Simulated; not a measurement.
**bcc Ti (high-temperature phase)**

All values below come from rVV10 (plane waves, PAW).

Run with plane-wave cutoff 500 eV, no spin polarisation, scalar-relativistic PAW data made under PBE.

Cell: relaxed at this level.

- volume per atom = 17.34 Å³/atom
- lattice parameter a = 3.261 Å

Note: symmetry holds this phase in the static calculation, where it need not be a minimum; held by symmetry at 0 K, a high-temperature phase can be a saddle point.

Cost on a shared machine: roughly 50 core-seconds.

The program is an electronic-structure code.
